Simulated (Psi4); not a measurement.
# PBE0/cc-pVDZ run of PF5 (pentafluorophosphorane), part 2 of 2

Psi4 1.11.

## Step 3: The doublet cation, same level

f5p.xyz reads:

```xyz
6
F5P
F     -0.029730    -1.188600     0.981750
P      0.000000     0.000000     0.000000
F     -1.313890     0.531260    -0.607420
F      0.153700    -1.003060    -1.209740
F      1.343610     0.657350    -0.374340
F     -0.153690     1.003060     1.209740
```

job.py reads:

```python
import psi4

psi4.set_memory('2200 MB')
psi4.set_num_threads(1)
psi4.core.set_output_file('output.dat', False)

with open('f5p.xyz') as f:
    atoms = ''.join(f.readlines()[2:])
mol = psi4.geometry('1 2\n' + atoms + 'symmetry c1')

options = {'basis': 'cc-pVDZ', 'reference': 'uks', 'puream': True, 'e_convergence': 1e-09, 'd_convergence': 1e-08, 'scf_type': 'pk', 'dft_radial_points': 99, 'dft_spherical_points': 590, 'maxiter': 100}
psi4.set_options(options)

E, wfn = psi4.gradient('pbe0', molecule=mol, return_wfn=True)
psi4.oeprop(wfn, 'MULLIKEN_CHARGES', 'DIPOLE', 'LOWDIN_CHARGES', title='PBE0')
print('gradient / Eh bohr^-1')
print(E.np.round(6))
print(f'energy = {wfn.energy():.10f} Eh')
```

Started as:

```console
$ python job.py
```

output.dat:

```text
gradient() will perform analytic gradient computation.

   => Loading Basis Set <=

    Name: CC-PVDZ
    Role: ORBITAL
    Keyword: BASIS

         ---------------------------------------------------------
                                   SCF
                              UKS Reference
                        1 Threads,   2098 MiB Core
         ---------------------------------------------------------

  ==> Geometry <==

    Molecular point group: c1
    Full point group: C1

    Geometry (in Angstrom), charge = 1, multiplicity = 2:

       Center              X                  Y                   Z               Mass
    ------------   -----------------  -----------------  -----------------  -----------------
         F           -0.029730000000    -1.188601508219     0.981751508219    18.998403162730
         P            0.000000000000    -0.000001508219     0.000001508219    30.973761998420
         F           -1.313890000000     0.531258491781    -0.607418491781    18.998403162730
         F            0.153700000000    -1.003061508219    -1.209738491781    18.998403162730
         F            1.343610000000     0.657348491781    -0.374338491781    18.998403162730
         F           -0.153690000000     1.003058491781     1.209741508219    18.998403162730

  Running in c1 symmetry.

  Rotational constants: A =      0.12440  B =      0.10375  C =      0.10375 [cm^-1]
  Rotational constants: A =   3729.55711  B =   3110.27357  C =   3110.24630 [MHz]
  Nuclear repulsion =  407.732982452715078

  Charge       = 1
  Multiplicity = 2
  Electrons    = 59
  Nalpha       = 30
  Nbeta        = 29

  ==> Algorithm <==

  SCF Algorithm Type is PK.
  DIIS enabled.
  MOM disabled.
  Fractional occupation disabled.
  Guess Type is SAD.
  Energy threshold   = 1.00e-09
  Density threshold  = 1.00e-08
  Integral threshold = 1.00e-12

  ==> Primary Basis <==

  Basis Set: CC-PVDZ
    Blend: CC-PVDZ
    Number of shells: 38
    Number of basis functions: 88
    Number of Cartesian functions: 94
    Spherical Harmonics?: true
    Max angular momentum: 2

  ==> DFT Potential <==

   => LibXC <=

    Version 7.1.2

   => Composite Functional: PBE0 <=

    PBE0 Hyb-GGA Exchange-Correlation Functional

    Deriv               =              1
    GGA                 =           TRUE
    Meta                =          FALSE

    Exchange Hybrid     =           TRUE
    MP2 Hybrid          =          FALSE

   => Exchange Functionals <=

    0.7500   Perdew, Burke & Ernzerhof

   => Exact (HF) Exchange <=

    0.2500               HF

   => Correlation Functionals <=

    1.0000   Perdew, Burke & Ernzerhof

   => LibXC Density Thresholds  <==

    XC_HYB_GGA_XC_PBEH:  1.00E-15

   => Molecular Quadrature <=

    Radial Scheme          =       TREUTLER
    Pruning Scheme         =           NONE
    Nuclear Scheme         =       TREUTLER

    Blocking Scheme        =         OCTREE
    BS radius alpha        =              1
    Pruning alpha          =              1
    Radial Points          =             99
    Spherical Points       =            590
    Total Points           =         334111
    Total Blocks           =           2478
    Max Points             =            256
    Max Functions          =             88
    Weights Tolerance      =       1.00E-15

  ==> Integral Setup <==

  Using in-core PK algorithm.
   Calculation information:
      Number of atoms:                   6
      Number of AO shells:              38
      Number of primitives:            160
      Number of atomic orbitals:        94
      Number of basis functions:        88

      Integral cutoff                 1.00e-12
      Number of threads:                 1

  Performing in-core PK
  Using 15338972 doubles for integral storage.
  We computed 256090 shell quartets total.
  Whereas there are 274911 unique shell quartets.

  ==> DiskJK: Disk-Based J/K Matrices <==

    J tasked:                  Yes
    K tasked:                  Yes
    wK tasked:                  No
    Memory [MiB]:              898
    Schwarz Cutoff:          1E-12

  Cached 100.0% of DFT collocation blocks in 0.659 [GiB].

  Minimum eigenvalue in the overlap matrix is 2.7716773488E-02.
  Reciprocal condition number of the overlap matrix is 8.4645154885E-03.
    Using symmetric orthogonalization.

  ==> Pre-Iterations <==

  SCF Guess: Superposition of Atomic Densities via on-the-fly atomic UHF (no occupation information).

   -------------------------
    Irrep   Nso     Nmo
   -------------------------
     A         88      88
   -------------------------
    Total      88      88
   -------------------------

  ==> Iterations <==

                        Total Energy        Delta E     RMS |[F,P]|

   @UKS iter SAD:  -840.13527886055761   -8.40135e+02   0.00000e+00
   @UKS iter   1:  -839.45408400556460    6.81195e-01   5.69686e-03 DIIS/ADIIS
   @UKS iter   2:  -839.36012832029587    9.39557e-02   8.51613e-03 DIIS/ADIIS
   @UKS iter   3:  -839.54071200960220   -1.80584e-01   2.00702e-03 DIIS/ADIIS
   @UKS iter   4:  -839.55086884023115   -1.01568e-02   5.61486e-04 DIIS/ADIIS
   @UKS iter   5:  -839.55124676286778   -3.77923e-04   4.34860e-04 DIIS/ADIIS
   @UKS iter   6:  -839.55177240881699   -5.25646e-04   9.52356e-05 DIIS
   @UKS iter   7:  -839.55181396718626   -4.15584e-05   3.88933e-05 DIIS
   @UKS iter   8:  -839.55182398194336   -1.00148e-05   2.75152e-05 DIIS
   @UKS iter   9:  -839.55183287609952   -8.89416e-06   2.32427e-05 DIIS
   @UKS iter  10:  -839.55184290943430   -1.00333e-05   2.43548e-05 DIIS
   @UKS iter  11:  -839.55184604140015   -3.13197e-06   2.20910e-05 DIIS
   @UKS iter  12:  -839.55185612018681   -1.00788e-05   2.06139e-05 DIIS
   @UKS iter  13:  -839.55190920056532   -5.30804e-05   1.73093e-05 DIIS
   @UKS iter  14:  -839.55192262061371   -1.34200e-05   1.60359e-05 DIIS
   @UKS iter  15:  -839.55191402065930    8.59995e-06   2.10072e-05 DIIS
   @UKS iter  16:  -839.55193280606841   -1.87854e-05   1.92577e-05 DIIS
   @UKS iter  17:  -839.55193395725928   -1.15119e-06   3.97742e-06 DIIS
   @UKS iter  18:  -839.55193421924457   -2.61985e-07   3.90021e-06 DIIS
   @UKS iter  19:  -839.55193423708943   -1.78449e-08   2.56238e-06 DIIS
   @UKS iter  20:  -839.55193427964298   -4.25536e-08   2.22921e-06 DIIS
   @UKS iter  21:  -839.55193428482391   -5.18094e-09   5.98629e-07 DIIS
   @UKS iter  22:  -839.55193429028407   -5.46015e-09   6.10913e-07 DIIS
   @UKS iter  23:  -839.55193429739109   -7.10702e-09   2.61445e-07 DIIS
   @UKS iter  24:  -839.55193429761925   -2.28169e-10   2.38433e-08 DIIS
   @UKS iter  25:  -839.55193429764347   -2.42153e-11   4.91642e-09 DIIS
  Energy and wave function converged.

  ==> Post-Iterations <==

   Electrons on quadrature grid:
      Nalpha   =   29.9999991706 ; deviation = -8.294e-07
      Nbeta    =   28.9999993036 ; deviation = -6.964e-07
      Ntotal   =   58.9999984741 ; deviation = -1.526e-06

   @Spin Contamination Metric:   4.497014936E-03
   @S^2 Expected:                7.500000000E-01
   @S^2 Observed:                7.544970149E-01
   @S   Expected:                5.000000000E-01
   @S   Observed:                5.000000000E-01

    Orbital Energies [Eh]
    ---------------------

    Alpha Occupied:

       1A    -77.822551     2A    -25.188973     3A    -25.159250
       4A    -25.159230     5A    -25.139739     6A    -25.139725
       7A     -7.178306     8A     -5.316599     9A     -5.315836
      10A     -5.315559    11A     -1.689168    12A     -1.620373
      13A     -1.610305    14A     -1.592366    15A     -1.559784
      16A     -1.034120    17A     -0.935346    18A     -0.931887
      19A     -0.914889    20A     -0.885134    21A     -0.853486
      22A     -0.827672    23A     -0.819741    24A     -0.808228
      25A     -0.790531    26A     -0.788253    27A     -0.774656
      28A     -0.765840    29A     -0.758001    30A     -0.737463

    Alpha Virtual:

      31A     -0.257073    32A     -0.178057    33A     -0.176095
      34A     -0.055486    35A      0.074509    36A      0.131341
      37A      0.133782    38A      0.151274    39A      0.197898
      40A      0.207509    41A      0.447861    42A      0.455498
      43A      0.589432    44A      0.744097    45A      0.766314
      46A      0.852117    47A      0.869226    48A      0.883593
      49A      0.906670    50A      0.909039    51A      0.964990
      52A      0.968053    53A      0.986936    54A      1.091928
      55A      1.114199    56A      1.129086    57A      1.141674
      58A      1.275830    59A      1.787209    60A      1.915880
      61A      1.933995    62A      2.035990    63A      2.129932
      64A      3.153016    65A      3.157149    66A      3.166441
      67A      3.169618    68A      3.181998    69A      3.183322
      70A      3.187541    71A      3.200211    72A      3.201064
      73A      3.202138    74A      3.203253    75A      3.215294
      76A      3.217250    77A      3.225193    78A      3.230251
      79A      3.235175    80A      3.368879    81A      3.381161
      82A      3.485082    83A      3.505215    84A      3.528215
      85A      3.529691    86A      3.743360    87A      3.761983
      88A      3.888267

    Beta Occupied:

       1A    -77.822753     2A    -25.180524     3A    -25.148180
       4A    -25.148163     5A    -25.136329     6A    -25.136317
       7A     -7.178586     8A     -5.316945     9A     -5.316071
      10A     -5.315959    11A     -1.673651    12A     -1.603867
      13A     -1.584276    14A     -1.582861    15A     -1.537567
      16A     -1.026878    17A     -0.919667    18A     -0.918580
      19A     -0.911051    20A     -0.837754    21A     -0.828288
      22A     -0.821510    23A     -0.808344    24A     -0.799712
      25A     -0.768407    26A     -0.758437    27A     -0.741126
      28A     -0.716144    29A     -0.715421

    Beta Virtual:

      30A     -0.640315    31A     -0.252536    32A     -0.176878
      33A     -0.170442    34A     -0.046687    35A      0.074992
      36A      0.132502    37A      0.133834    38A      0.153508
      39A      0.207734    40A      0.208797    41A      0.449491
      42A      0.455698    43A      0.593736    44A      0.769130
      45A      0.773933    46A      0.870794    47A      0.873119
      48A      0.892856    49A      0.909427    50A      0.913246
      51A      0.967394    52A      0.971141    53A      0.991528
      54A      1.120245    55A      1.122380    56A      1.145128
      57A      1.146037    58A      1.287506    59A      1.799130
      60A      1.922871    61A      1.937593    62A      2.048847
      63A      2.135569    64A      3.159792    65A      3.179233
      66A      3.190446    67A      3.195747    68A      3.196336
      69A      3.197019    70A      3.205062    71A      3.224978
      72A      3.226065    73A      3.226703    74A      3.229906
      75A      3.232629    76A      3.232722    77A      3.237429
      78A      3.239610    79A      3.247910    80A      3.373740
      81A      3.388037    82A      3.494219    83A      3.529303
      84A      3.536840    85A      3.541983    86A      3.750167
      87A      3.765389    88A      3.901841

    Final Occupation by Irrep:
              A
    DOCC [    29 ]
    SOCC [     1 ]
    NA   [    30 ]
    NB   [    29 ]

  @UKS Final Energy:  -839.55193429764347

   => Energetics <=

    Nuclear Repulsion Energy =            407.7329824527150777
    One-Electron Energy =               -1960.6764534068765897
    Two-Electron Energy =                 769.9662112518983577
    DFT Exchange-Correlation Energy =     -56.5746745953803511
    Empirical Dispersion Energy =           0.0000000000000000
    VV10 Nonlocal Energy =                  0.0000000000000000
    Total Energy =                       -839.5519342976434700

  UHF NO Occupations:
  HONO-2 :   28  A 1.9993894
  HONO-1 :   29  A 1.9988317
  HONO-0 :   30  A 1.0000000
  LUNO+0 :   31  A 0.0011683
  LUNO+1 :   32  A 0.0006106
  LUNO+2 :   33  A 0.0002067
  LUNO+3 :   34  A 0.0000641

Computation Completed

Properties will be evaluated at   0.000000,   0.000000,   0.000000 [a0]

Properties computed using the SCF density matrix

 Multipole Moments:

 ------------------------------------------------------------------------------------
     Multipole            Electronic (a.u.)      Nuclear  (a.u.)        Total (a.u.)
 ------------------------------------------------------------------------------------

 L = 1.  Multiply by 2.5417464519 to convert [e a0] to [Debye]
 Dipole X            :          0.1881949           -0.0000000            0.1881949
 Dipole Y            :          0.0920415           -0.0000009            0.0920405
 Dipole Z            :         -0.0524088            0.0000009           -0.0524079
 Magnitude           :                                                    0.2159523

 ------------------------------------------------------------------------------------

	total time  =         40 seconds =       0.67 minutes

         ------------------------------------------------------------
                                   SCF GRAD
         ------------------------------------------------------------

  ==> Geometry <==

    Molecular point group: c1
    Full point group: C1

    Geometry (in Angstrom), charge = 1, multiplicity = 2:

       Center              X                  Y                   Z               Mass
    ------------   -----------------  -----------------  -----------------  -----------------
         F           -0.029730000000    -1.188601508219     0.981751508219    18.998403162730
         P            0.000000000000    -0.000001508219     0.000001508219    30.973761998420
         F           -1.313890000000     0.531258491781    -0.607418491781    18.998403162730
         F            0.153700000000    -1.003061508219    -1.209738491781    18.998403162730
         F            1.343610000000     0.657348491781    -0.374338491781    18.998403162730
         F           -0.153690000000     1.003058491781     1.209741508219    18.998403162730

  Nuclear repulsion =  407.732982452715078

  ==> Basis Set <==

  Basis Set: CC-PVDZ
    Blend: CC-PVDZ
    Number of shells: 38
    Number of basis functions: 88
    Number of Cartesian functions: 94
    Spherical Harmonics?: true
    Max angular momentum: 2

  ==> DirectJKGrad: Integral-Direct SCF Gradients <==

    Gradient:                    1
    J tasked:                  Yes
    K tasked:                  Yes
    wK tasked:                  No
    Integrals threads:           1
    Schwarz Cutoff:          1E-12

  ==> DFT Potential <==

   => LibXC <=

    Version 7.1.2

   => Composite Functional: PBE0 <=

    PBE0 Hyb-GGA Exchange-Correlation Functional

    Deriv               =              1
    GGA                 =           TRUE
    Meta                =          FALSE

    Exchange Hybrid     =           TRUE
    MP2 Hybrid          =          FALSE

   => Exchange Functionals <=

    0.7500   Perdew, Burke & Ernzerhof

   => Exact (HF) Exchange <=

    0.2500               HF

   => Correlation Functionals <=

    1.0000   Perdew, Burke & Ernzerhof

   => LibXC Density Thresholds  <==

    XC_HYB_GGA_XC_PBEH:  1.00E-15

   => Molecular Quadrature <=

    Radial Scheme          =       TREUTLER
    Pruning Scheme         =           NONE
    Nuclear Scheme         =       TREUTLER

    Blocking Scheme        =         OCTREE
    BS radius alpha        =              1
    Pruning alpha          =              1
    Radial Points          =             99
    Spherical Points       =            590
    Total Points           =         334111
    Total Blocks           =           2478
    Max Points             =            256
    Max Functions          =             88
    Weights Tolerance      =       1.00E-15

  -Total Gradient:
     Atom            X                  Y                   Z
    ------   -----------------  -----------------  -----------------
       1        0.003962430438     0.016865244713    -0.013480858900
       2        0.026171816770     0.012797432288    -0.007285652740
       3        0.020339844437    -0.004971481004     0.006706747319
       4       -0.016734520821     0.025161710181     0.040752621361
       5       -0.026523309815    -0.012974994895     0.007388800540
       6       -0.007227607012    -0.036883740564    -0.034078272106

	total time  =         23 seconds =       0.38 minutes

Properties will be evaluated at   0.000000,   0.000000,   0.000000 [a0]

Properties computed using the PBE0 density matrix

 Multipole Moments:

 ------------------------------------------------------------------------------------
     Multipole            Electronic (a.u.)      Nuclear  (a.u.)        Total (a.u.)
 ------------------------------------------------------------------------------------

 L = 1.  Multiply by 2.5417464519 to convert [e a0] to [Debye]
 Dipole X            :          0.1881949           -0.0000000            0.1881949
 Dipole Y            :          0.0920415           -0.0000009            0.0920405
 Dipole Z            :         -0.0524088            0.0000009           -0.0524079
 Magnitude           :                                                    0.2159523

 ------------------------------------------------------------------------------------
  Mulliken Charges: (a.u.)
   Center  Symbol    Alpha    Beta     Spin     Total
       1     F     4.58173  4.48289  0.09883 -0.06462
       2     P     6.89803  6.97323 -0.07520  1.12875
       3     F     4.58172  4.48291  0.09882 -0.06463
       4     F     4.66000  4.33807  0.32193  0.00193
       5     F     4.61853  4.38483  0.23370 -0.00336
       6     F     4.66000  4.33807  0.32192  0.00193

   Total alpha = 30.00000, Total beta = 29.00000, Total charge =  1.00000

  Lowdin Charges: (a.u.)
   Center  Symbol    Alpha    Beta     Spin     Total
       1     F     4.51960  4.42276  0.09684  0.05764
       2     P     7.20667  7.26196 -0.05528  0.53137
       3     F     4.51960  4.42277  0.09682  0.05763
       4     F     4.60162  4.28613  0.31549  0.11225
       5     F     4.55090  4.32025  0.23065  0.12885
       6     F     4.60162  4.28613  0.31548  0.11225

  Total alpha = 30.00000, Total beta = 29.00000, Total charge =  1.00000
```

On the terminal:

```text
gradient / Eh bohr^-1
[[ 0.003962  0.016865 -0.013481]
 [ 0.026172  0.012797 -0.007286]
 [ 0.02034  -0.004971  0.006707]
 [-0.016735  0.025162  0.040753]
 [-0.026523 -0.012975  0.007389]
 [-0.007228 -0.036884 -0.034078]]
energy = -839.5519342976 Eh
```

It took 64 s on 1 thread of Intel Xeon Platinum 8375C at 2.90GHz (Ice Lake), shared host; peak memory 1.1 GiB.

## Step 4: Outcome

What follows sums up all 2 parts.

At PBE0/cc-pVDZ:

| quantity | value |
| --- | --- |
| singlet PF5: total energy | -840.08879 Eh |
| singlet PF5: dipole moment | 0.00 D |
| singlet PF5: HOMO energy | -11.78 eV |
| singlet PF5: LUMO energy | 0.88 eV |
| singlet PF5: HOMO–LUMO gap | 12.66 eV |
| singlet PF5: largest force on an atom | 2.066 eV/Å |
| doublet cation: total energy | -839.55193 Eh |
| doublet cation: HOMO energy (highest over α and β) | -19.47 eV |
| doublet cation: LUMO energy (lowest over α and β) | -17.42 eV |
| doublet cation: ⟨S²⟩ | 0.754 |
| doublet cation: largest force on an atom | 2.609 eV/Å |
| vertical ionisation energy (to the doublet cation) | 14.609 eV |

In words: The vertical ionisation energy comes to 14.61 eV (1410 kJ/mol). The largest force (singlet PF5) is 2.07 eV/Å: the shape isn't a stationary point for this species at this level. The negative HOMO energy of the first species, 11.78 eV, lies 2.83 eV below that difference.
